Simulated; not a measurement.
# CH6OSi: molecular dynamics, part 2 of 2

The plan is to follow the molecule's vibrations and see whether its bonds hold. The start is relaxed first. Runs: 166 steps of 0.25 fs at constant energy, with velocities drawn for 1000 K; 166 steps of 0.5 fs at constant energy, with velocities drawn for 500 K; 166 steps of 0.5 fs under a Langevin thermostat, set from 2000 K to 500 K by a schedule. SMILES of the start: CO[SiH3].

RKS r2SCANh/STO-3G. The steps go on from the part before.

### 9 Frames and traces

One step in 7; energies are changes from step 0:

| time (fs) | T (K) | potential energy change (meV/atom) | total energy change (meV/atom) |
| --- | --- | --- | --- |
| 0.0 | 500 | 0.0 | 0.00 |
| 3.5 | 554 | -5.6 | -0.13 |
| 7.0 | 364 | 13.6 | -0.04 |
| 10.5 | 265 | 23.7 | 0.14 |
| 14.0 | 468 | 3.2 | 0.02 |
| 17.5 | 452 | 5.0 | 0.11 |
| 21.0 | 492 | 0.8 | -0.03 |
| 24.5 | 292 | 21.1 | 0.17 |
| 28.0 | 379 | 12.2 | 0.04 |
| 31.5 | 577 | -8.0 | -0.19 |
| 35.0 | 369 | 13.2 | 0.06 |
| 38.5 | 311 | 19.1 | 0.09 |
| 42.0 | 471 | 2.8 | -0.16 |
| 45.5 | 618 | -12.1 | -0.26 |
| 49.0 | 368 | 13.4 | 0.20 |
| 52.5 | 489 | 0.8 | -0.34 |
| 56.0 | 403 | 9.5 | -0.21 |
| 59.5 | 406 | 9.6 | 0.20 |
| 63.0 | 598 | -10.1 | -0.23 |
| 66.5 | 534 | -3.7 | -0.26 |
| 70.0 | 356 | 14.6 | 0.12 |
| 73.5 | 420 | 8.1 | 0.04 |
| 77.0 | 670 | -17.4 | -0.30 |
| 80.5 | 397 | 10.5 | 0.16 |
| 83.0 | 479 | 1.8 | -0.28 |

time (fs), T (K) and a bar:
```
      0.0        500 ######################
      3.5        554 ##########################
      7.0        364 ############
     11.0        279 #####
     14.5        485 #####################
     18.0        457 ##################
     21.5        471 ###################
     25.5        390 ##############
     29.0        345 ##########
     32.5        604 #############################
     36.0        387 #############
     39.5        333 #########
     43.5        426 ################
     47.0        598 #############################
     50.5        438 #################
     54.0        204 
     57.5        491 #####################
     61.5        615 ##############################
     65.0        452 ##################
     68.5        343 ##########
     72.0        540 #########################
     76.0        604 #############################
     79.5        381 #############
     83.0        479 ####################
```

### 10 Positions and forces

Positions (Å) and forces (eV/Å):

```xyz
9
time_fs=10.5 T=265 dE=0.2136
Si   -0.025    0.004    0.044   -1.173   -1.059   -1.068
O     0.201   -0.101    1.778   -1.054   -0.032   -0.219
C    -1.045   -0.572    2.438   -0.185    3.539   -1.004
H    -1.292   -1.570    2.225   -0.526   -2.579   -0.804
H    -0.890   -0.522    3.518    0.092    0.341    0.497
H    -1.961    0.073    2.144    1.316   -0.929    0.719
H     0.701   -1.047   -0.598    0.124   -0.773    0.198
H     0.693    1.090   -0.528   -0.056    1.042    0.324
H    -1.410   -0.117   -0.608    1.460    0.450    1.358
9
time_fs=21.0 T=492 dE=0.0074
Si   -0.008    0.000    0.022   -1.756    0.117    2.385
O     0.173   -0.111    1.781    0.173    0.488   -1.245
C    -1.032   -0.572    2.427   -0.711    3.047   -0.171
H    -1.163   -1.615    2.361   -0.498   -2.516   -0.222
H    -0.911   -0.308    3.483   -0.006   -0.125    0.537
H    -2.006   -0.059    2.107    1.105   -0.642    0.091
H     0.571   -1.194   -0.498    0.276   -0.267   -0.719
H     0.594    1.244   -0.321    0.615    0.197   -0.459
H    -1.453    0.127   -0.261    0.800   -0.298   -0.198
9
time_fs=31.0 T=515 dE=-0.0144
Si   -0.006   -0.005    0.055    1.242    0.167   -0.131
O     0.148   -0.098    1.730    0.878    0.013    1.258
C    -1.013   -0.575    2.432   -1.535    2.220   -1.312
H    -1.101   -1.634    2.449    0.007   -2.206    0.040
H    -0.985   -0.232    3.483    0.089    0.167   -0.073
H    -1.988   -0.200    1.941    1.118   -0.354    0.962
H     0.459   -1.168   -0.687    0.023    0.155    0.159
H     0.734    1.194   -0.305    0.027   -0.395   -0.134
H    -1.355    0.191   -0.175   -1.849    0.232   -0.770
9
time_fs=41.5 T=453 dE=0.0415
Si   -0.024    0.002    0.072    2.976   -0.621   -2.076
O     0.164   -0.082    1.739   -0.088   -0.072    0.528
C    -1.018   -0.598    2.408   -0.410    2.238    0.160
H    -0.965   -1.657    2.553   -0.191   -1.708   -0.009
H    -0.993   -0.133    3.413   -0.197   -0.174    0.088
H    -2.010   -0.302    1.950    0.800   -0.442    0.191
H     0.370   -1.151   -0.763   -0.235   -0.004    0.932
H     0.974    0.969   -0.401   -0.668    0.017    0.466
H    -1.299    0.265   -0.378   -1.988    0.766   -0.280
9
time_fs=52.0 T=534 dE=-0.0340
Si   -0.026    0.005    0.027    0.833   -0.026    1.834
O     0.174   -0.065    1.783   -0.265    0.642   -0.896
C    -1.007   -0.615    2.420   -0.552    0.463   -0.236
H    -0.954   -1.697    2.530    0.314   -0.910    0.362
H    -1.137   -0.159    3.427    0.187   -0.192   -0.230
H    -1.958   -0.465    1.873   -0.069    0.406   -0.004
H     0.180   -1.410   -0.355   -0.148    0.905   -0.562
H     1.010    0.994   -0.325   -0.357   -0.892   -0.234
H    -1.310    0.567   -0.365    0.057   -0.397   -0.034
9
time_fs=62.0 T=654 dE=-0.1416
Si   -0.016    0.004    0.041   -1.579    0.295    0.221
O     0.165   -0.019    1.782   -0.256    0.013   -0.240
C    -1.010   -0.655    2.412    0.159    1.234   -0.192
H    -0.871   -1.732    2.575   -0.053   -0.476   -0.266
H    -1.166   -0.210    3.428    0.266   -0.050   -0.480
H    -1.940   -0.460    1.834    0.012   -0.381    0.244
H    -0.072   -1.360   -0.461    0.103    0.170   -0.041
H     1.117    0.714   -0.539   -0.303   -0.159    0.305
H    -1.350    0.653   -0.345    1.650   -0.646    0.449
9
time_fs=72.5 T=532 dE=-0.0312
Si   -0.015   -0.014    0.076   -2.120    1.330   -1.348
O     0.139    0.032    1.766   -0.025   -0.268    0.081
C    -0.988   -0.666    2.370    0.951   -0.418    1.069
H    -0.806   -1.770    2.433    0.098    0.395    0.241
H    -1.057   -0.232    3.394   -0.210   -0.535   -0.166
H    -1.968   -0.582    1.904   -0.628    0.579   -0.603
H    -0.258   -1.237   -0.596   -0.215   -1.118    0.229
H     1.166    0.433   -0.559    0.718    0.699    0.080
H    -1.230    0.819   -0.310    1.430   -0.663    0.418
9
time_fs=83.0 T=479 dE=0.0162
Si   -0.028   -0.029    0.067   -0.234    1.309    1.109
O     0.113    0.071    1.762    0.565    0.204    0.762
C    -0.953   -0.681    2.355    1.054   -1.483    1.100
H    -0.737   -1.798    2.337   -0.471    0.777   -0.224
H    -1.078   -0.443    3.433    0.225    0.329   -0.202
H    -1.887   -0.482    1.869   -1.638   -0.090   -0.466
H    -0.435   -1.345   -0.282   -0.123   -0.505   -0.703
H     1.244    0.439   -0.294    1.117   -0.164   -0.887
H    -0.922    1.046   -0.294   -0.495   -0.377   -0.490
```

Reading of run 2. The temperature starts at 500 K and averages 467 K in the second half, where it ranges from 182 to 670 K. The total energy strays from its start by at most 0.40 meV/atom, 0.9 % of the mean kinetic energy, which is good for a step of 0.5 fs. The bonds all hold.

### 11 Run 3

166 steps of 0.5 fs under a Langevin thermostat, set from 2000 K to 500 K by a schedule, starting from the last frame of an earlier run, with new velocities.

File input.yaml:

```yaml
crystal:
  periodic: [false, false, false]
  atoms:
    - { symbol: Si, position_ang: [-0.027658, -0.02905, 0.066957] }
    - { symbol: O, position_ang: [0.113444, 0.071369, 1.762258] }
    - { symbol: C, position_ang: [-0.952487, -0.681362, 2.355233] }
    - { symbol: H, position_ang: [-0.736998, -1.797637, 2.337322] }
    - { symbol: H, position_ang: [-1.077685, -0.443294, 3.432487] }
    - { symbol: H, position_ang: [-1.88686, -0.482436, 1.868629] }
    - { symbol: H, position_ang: [-0.435015, -1.345415, -0.2824] }
    - { symbol: H, position_ang: [1.244318, 0.439179, -0.294354] }
    - { symbol: H, position_ang: [-0.922113, 1.046152, -0.294213] }
basis:
  gaussian: { orbitals: STO-3G }
hamiltonian:
  xc: r2scanh
md:
  timestep: 0.5
  n_steps: 166
  ensemble: nvt_langevin
  temperature: 2000.0
  initial_velocities: maxwell_boltzmann
  seed: 783172
  friction: 0.02
  temperature_schedule:
    - { n_steps: 41, end_temperature: 2000.0 }
    - { n_steps: 125, end_temperature: 500.0 }
```

Started as:

```bash
$ dft run input.yaml --threads 1 --pin off --max-ram 2048MiB --backend cpu --events-out ev --progress --plain --runs-dir out
```

Log, shortened:

```text
Warning: RAYON_NUM_THREADS=1 ignored (pool sized by the plan → 1); use --threads N
[...]
Functional definition: r2SCANh
[...]
354 factors; integrals over basis functions are off by at most 1.1e-5 eV
[...]
mean field -10924.48173536 eV, -401.4672988946 hartree, gradient 1.8e-5 eV, S^2 0.000000; 0 other end points of the search recorded, 0 dependent functions left out
[...]
reference -10924.48174059 eV, -401.4672990872 hartree; 17, 17 occupied and 8, 8 virtual orbitals, 354 factors
md step     0: t =     0.00 fs  T =  1777.8 K (target 2000.0 K)  F+E_penalty+E_count = -10924.48173536 eV  E_kin = 2.068160 eV  (20 SCF iters)
[...]
md step    20: t =    10.00 fs  T =  1379.1 K (target 2000.0 K)  F+E_penalty+E_count = -10923.77579328 eV  E_kin = 1.604358 eV  (23 SCF iters)
[...]
md step    40: t =    20.00 fs  T =  1687.9 K (target 2000.0 K)  F+E_penalty+E_count = -10923.94886606 eV  E_kin = 1.963619 eV  (25 SCF iters)
[...]
md step    60: t =    30.00 fs  T =  1504.1 K (target 1778.0 K)  F+E_penalty+E_count = -10923.73635482 eV  E_kin = 1.749736 eV  (25 SCF iters)
[...]
md step    80: t =    40.00 fs  T =  1861.9 K (target 1538.0 K)  F+E_penalty+E_count = -10923.82242029 eV  E_kin = 2.165990 eV  (23 SCF iters)
md step    81: t =    40.50 fs  T =  1838.4 K (target 1526.0 K)  F+E_penalty+E_count = -10923.83330135 eV  E_kin = 2.138713 eV  (24 SCF iters)
md step    82: t =    41.00 fs  T =  1716.5 K (target 1514.0 K)  F+E_penalty+E_count = -10923.77759174 eV  E_kin = 1.996817 eV  (23 SCF iters)
```

### 12 The log goes on: dynamics from the last frame of an earlier run

The log, continued, shortened:

```text
md step    83: t =    41.50 fs  T =  1657.2 K (target 1502.0 K)  F+E_penalty+E_count = -10923.66685164 eV  E_kin = 1.927913 eV  (24 SCF iters)
[...]
md step   104: t =    52.00 fs  T =  1473.6 K (target 1250.0 K)  F+E_penalty+E_count = -10923.61223908 eV  E_kin = 1.714253 eV  (24 SCF iters)
[...]
md step   125: t =    62.50 fs  T =  1190.9 K (target 998.0 K)  F+E_penalty+E_count = -10923.35609365 eV  E_kin = 1.385406 eV  (26 SCF iters)
[...]
md step   146: t =    73.00 fs  T =  1879.4 K (target 746.0 K)  F+E_penalty+E_count = -10923.98294144 eV  E_kin = 2.186418 eV  (24 SCF iters)
[...]
md step   165: t =    82.50 fs  T =   818.3 K (target 518.0 K)  F+E_penalty+E_count = -10923.02774978 eV  E_kin = 0.951966 eV  (24 SCF iters)
[...]
md step   166: t =    83.00 fs  T =   826.5 K (target 506.0 K)  F+E_penalty+E_count = -10923.06035000 eV  E_kin = 0.961470 eV  (22 SCF iters)
Total energy: -10923.06035546 eV, -401.4150641470 hartree
Atom 0 at     0.005497     0.313323     0.302063 Å, force     1.295984     5.649531    -2.397426 eV/Å
Atom 1 at     0.215405     0.434788     1.989339 Å, force    -2.790654    -2.904678     2.274132 eV/Å
Atom 2 at    -0.692101    -0.710947     2.642489 Å, force     1.429676     4.529045     0.217467 eV/Å
Atom 3 at    -0.335143    -1.660486     2.201392 Å, force    -0.992468    -0.271412     0.485341 eV/Å
Atom 4 at    -0.578372    -0.600747     3.763611 Å, force     0.680785    -0.760468    -1.088552 eV/Å
Atom 5 at    -1.741259    -0.321902     2.515513 Å, force     0.399811    -1.508743    -0.700397 eV/Å
Atom 6 at     1.156245    -0.288172    -0.166262 Å, force     1.506894    -1.369826    -0.579915 eV/Å
Atom 7 at     0.362088     1.861028    -0.015519 Å, force    -0.902079    -2.959194     0.471098 eV/Å
Atom 8 at    -0.962864     0.017410    -0.762851 Å, force    -0.627948    -0.404255     1.318253 eV/Å
Dipole moment:    -0.333796    -0.332734     0.092620 e Å
```

Run time: 2.5 min. Hardware: 1 thread of Intel Xeon 6975P-C (Granite Rapids), shared host; peak memory 0.12 GiB.

### 13 The trajectory

One step in 12; energies are changes from step 0:

| time (fs) | T (K) | potential energy change (meV/atom) |
| --- | --- | --- |
| 0.0 | 1778 | 0.0 |
| 6.0 | 740 | 140.2 |
| 12.0 | 1004 | 119.4 |
| 18.0 | 1184 | 96.3 |
| 24.0 | 1219 | 110.8 |
| 30.0 | 1504 | 82.8 |
| 36.0 | 1145 | 151.3 |
| 42.0 | 1493 | 103.2 |
| 48.0 | 1248 | 93.1 |
| 54.0 | 1394 | 100.4 |
| 60.0 | 1634 | 61.1 |
| 66.0 | 1247 | 126.0 |
| 72.0 | 1570 | 77.2 |
| 78.0 | 1502 | 80.9 |
| 83.0 | 826 | 157.9 |

time (fs), T (K) and a bar:
```
      0.0       1778 ###########################
      3.5        802 
      7.0        868 ##
     11.0       1102 ########
     14.5       1463 ##################
     18.0       1184 ###########
     21.5       1510 ####################
     25.5       1313 ##############
     29.0       1426 #################
     32.5       1860 #############################
     36.0       1145 ##########
     39.5       1878 ##############################
     43.5       1333 ###############
     47.0       1346 ###############
     50.5       1191 ###########
     54.0       1394 ################
     57.5       1202 ###########
     61.5       1542 #####################
     65.0       1077 ########
     68.5       1256 #############
     72.0       1570 #####################
     76.0       1526 ####################
     79.5       1108 #########
     83.0        826 #
```

### 14 Snapshots as a file

Positions (Å) and forces (eV/Å):

```xyz
9
time_fs=10.5 T=1302 dE=0.8249
Si    0.039    0.025    0.019    0.654   -1.570    4.233
O     0.096    0.079    1.802    1.785    2.249   -3.089
C    -0.973   -0.676    2.264   -1.050   -1.297    3.175
H    -0.717   -1.708    2.231    0.579   -2.364   -0.069
H    -0.958   -0.446    3.348   -0.749   -0.094    0.114
H    -2.039   -0.745    1.961   -0.003    1.575   -0.879
H    -0.185   -1.321   -0.218   -0.534   -1.617   -0.928
H     1.230    0.374   -0.542    2.038    1.076   -0.999
H    -1.033    0.802   -0.156   -2.719    2.042   -1.558
9
time_fs=21.0 T=1604 dE=0.5772
Si    0.104    0.090    0.036    1.212    0.364   -2.292
O     0.144    0.215    1.753   -0.255   -1.631    1.410
C    -0.960   -0.752    2.296    0.656    4.532   -4.311
H    -0.753   -1.777    2.094    0.366   -1.651    0.053
H    -1.097   -0.488    3.320   -0.187   -0.015    1.475
H    -1.826   -0.393    1.654   -0.003   -1.136    1.365
H     0.006   -1.188   -0.600    0.190   -0.865    0.539
H     1.130    0.761   -0.858   -0.511   -0.428    1.885
H    -1.071    0.668   -0.441   -1.468    0.828   -0.123
9
time_fs=31.0 T=1820 dE=0.6121
Si    0.157    0.183    0.046    0.898    3.285   -0.260
O     0.167    0.282    1.776   -2.878   -1.194    0.762
C    -1.016   -0.612    2.232    1.376    0.356   -3.698
H    -0.764   -1.652    1.957    0.257   -0.316    0.739
H    -1.199   -0.495    3.268    0.035    0.168    1.893
H    -1.999   -0.496    1.690    0.723    0.860    0.343
H     0.421   -1.218   -0.272    0.309    0.403   -0.453
H     1.220    1.410   -0.230   -1.997   -3.077    0.055
H    -1.167    0.579   -0.578    1.277   -0.486    0.620
9
time_fs=41.5 T=1657 dE=0.8149
Si    0.154    0.298    0.078    2.267    0.514    0.445
O     0.089    0.259    1.880    2.374    3.057   -3.541
C    -0.984   -0.482    2.317   -3.253    1.224    0.049
H    -0.742   -1.514    2.321   -0.371   -2.532   -0.186
H    -1.139   -0.165    3.337   -0.413   -0.106    1.391
H    -1.962   -0.228    1.786    0.726   -0.979    0.469
H     0.843   -0.981   -0.095   -0.667    0.040   -0.681
H     1.354    1.280   -0.191   -2.469   -1.156    0.255
H    -1.098    0.434   -0.864    1.807   -0.061    1.799
9
time_fs=52.0 T=1474 dE=0.8695
Si    0.160    0.341    0.159   -1.457   -4.064   -1.287
O     0.144    0.340    1.878   -2.001   -1.763    2.486
C    -1.023   -0.543    2.544   -0.658    3.483   -3.972
H    -1.017   -1.608    2.615    1.661   -1.899   -0.400
H    -1.181   -0.215    3.578    0.045    0.813   -0.031
H    -1.972   -0.397    1.878    1.400    0.355    1.679
H     0.787   -0.906   -0.377   -0.165    0.818    0.732
H     0.817    1.346   -0.501    1.389    2.053   -0.048
H    -1.094    0.282   -0.590   -0.215    0.203    0.841
9
time_fs=62.0 T=1355 dE=0.9153
Si    0.134    0.335    0.204   -1.647   -4.199    1.903
O     0.126    0.323    1.973    0.257    0.669   -0.280
C    -0.943   -0.540    2.544    0.870    1.814    0.656
H    -0.448   -1.519    2.471   -1.488   -1.091    0.294
H    -0.987   -0.206    3.623    0.290   -0.630   -0.621
H    -2.043   -0.413    2.217    1.801   -0.657   -0.516
H     0.714   -0.788   -0.646   -0.123    1.310    1.126
H     0.441    1.589   -0.175    1.179    2.724   -1.042
H    -1.263    0.140    0.201   -1.139    0.060   -1.520
9
time_fs=72.5 T=1695 dE=0.5787
Si    0.078    0.318    0.271   -1.859    2.646    0.940
O     0.115    0.372    2.012    2.515    0.904   -1.687
C    -0.716   -0.566    2.565   -3.568   -4.107    1.166
H    -0.633   -1.665    2.367    1.747   -0.033   -0.578
H    -0.628   -0.600    3.685   -0.669    1.029   -0.602
H    -1.782   -0.543    2.149    0.385    1.256    1.353
H     0.982   -0.394   -0.570    0.304   -0.893    0.092
H     0.411    1.744    0.076   -0.248   -0.795   -0.391
H    -1.381    0.071    0.002    1.394   -0.008   -0.293
9
time_fs=83.0 T=826 dE=1.4214
Si    0.005    0.313    0.302    1.296    5.649   -2.397
O     0.215    0.435    1.989   -2.791   -2.905    2.274
C    -0.692   -0.711    2.643    1.430    4.529    0.217
H    -0.335   -1.661    2.201   -0.993   -0.271    0.485
H    -0.578   -0.601    3.764    0.681   -0.760   -1.089
H    -1.741   -0.322    2.515    0.400   -1.509   -0.700
H     1.156   -0.288   -0.166    1.507   -1.370   -0.580
H     0.362    1.861   -0.015   -0.902   -2.959    0.471
H    -0.963    0.017   -0.763   -0.628   -0.404    1.318
```

Reading of run 3. The set-point goes from 2000 to 500 K in 83 fs, and the last tenth of the run averages 1193 K. Such a rate, of order 10^16 K/s, is far beyond any furnace or quench, and the atoms lag the set-point. No bond forms or breaks.

### 15 Results

What follows sums up all 2 parts.

```
                                 quantity                                     value
                  relaxation of the start                   6 moves, 0.324 eV lower
                            run 1: length                      166 steps of 0.25 fs
  run 1: temperature, first and last step                            1000 and 617 K
          run 1: temperature, second half             mean 552 K, from 390 to 731 K
     run 1: potential energy, second half   +45 meV/atom from this run's first step
run 1: largest change of the total energy                             0.17 meV/atom
            run 1: bonds formed or broken                                         0
                            run 2: length                       166 steps of 0.5 fs
  run 2: temperature, first and last step                             500 and 479 K
          run 2: temperature, second half             mean 467 K, from 182 to 670 K
     run 2: potential energy, second half    +3 meV/atom from this run's first step
run 2: largest change of the total energy                             0.40 meV/atom
            run 2: bonds formed or broken                                         0
                            run 3: length                       166 steps of 0.5 fs
  run 3: temperature, first and last step                            1778 and 826 K
          run 3: temperature, second half           mean 1338 K, from 818 to 1879 K
     run 3: potential energy, second half  +107 meV/atom from this run's first step
            run 3: bonds formed or broken                                         0
```

In words: Mean temperatures of the second halves: 552 K, 467 K, 1338 K. No bond formed or broke in any run. Averages from a run of 83 fs with 9 atoms are rough. The nuclei move classically, without zero-point motion, which matters most for hydrogen. In so small a basis the energies are only a sketch.
